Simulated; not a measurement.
Omega Ti (P6/mmm): equilibrium volume per atom by level of theory

No measured value is used here.

```tsv
level (code)	value (Å³/atom)
LDA	15.86
PBE	17.16
PBEsol	16.48
r²SCAN	(withheld)
```

Q: Some entries are withheld; supply them.

A: 
- r²SCAN, value (Å³/atom): 17.02

The program's density-functional and Hartree–Fock values are scalar-relativistic unless marked +SOC, with PAW data made under PBE.

Omega Ti is titanium's known high-pressure phase. Its cell was built from the prototype and relaxed at each level with its symmetry kept.
